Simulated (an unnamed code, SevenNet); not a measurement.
Volume per atom (Å³/atom) of 20 elemental solids other than molecular ones, computed with the machine-learned potential SevenNet-l3i5 (trained on PBE and PBE+U data) and with PBE (unnamed code, PAW). The set holds measured phases with no doubt noted on the run or the magnetic state but for the caveats below. Solids without a value at one level (not run, failed, or a magnetic order lost), or held back for tests, aren't counted.

All rows, in order of the shift (worked out from unrounded values):

```
solid                       SevenNet-l3i5    PBE  shift (%)
--------------------------  -------------  -----  ---------
hcp Zn                              15.48  15.24       -1.5
hcp Lu                              29.54  29.10       -1.5
hcp Ru                              13.94  13.77       -1.3
hcp Tc                              14.60  14.44       -1.1
hcp Re                              15.09  14.95       -0.9
body-centred tetragonal In          27.69  27.47       -0.8
hcp Cd                              23.05  22.89       -0.7
hcp Os                              14.36  14.28       -0.6
hcp Be                               7.94   7.91       -0.5
hcp Zr                              23.48  23.39       -0.4
α-phase Ga                          20.36  20.29       -0.3
hcp Sc                              24.72  24.65       -0.3
double-hcp La                       37.15  37.13        0.0
hcp Y                               32.89  32.88        0.0
hcp Mg                              22.92  22.95       +0.1
hcp Ti                              17.37  17.39       +0.1
white tin (β-Sn)                    28.37  28.41       +0.1
hcp Hf                              22.47  22.53       +0.3
hcp Co                              10.81  10.86       +0.5
hcp Tl                              31.25  31.43       +0.6
```

The shift from SevenNet-l3i5 to PBE has a median of -0.4 %, and eight in ten lie between -1.3 % and +0.3 %; PBE is the larger in 6 of 20.

The unnamed code's runs of these crystals have no spin polarisation, but for hcp Co.

Density-functional runs with spin start from parallel moments for hcp Co.

Spin–orbit coupling is left out, also for the solids with elements from indium on (body-centred tetragonal In, hcp Os, white tin (β-Sn), double-hcp La, hcp Tl, hcp Re, hcp Hf, hcp Lu); its size isn't shown.

Caveats: the cell is over a tenth larger than the published one (another phase or state, or a fault of the published cell, is possible) (PBE: hcp Tl). The unnamed code's density-functional and Hartree–Fock values are scalar-relativistic unless marked +SOC, with PAW data made under PBE.
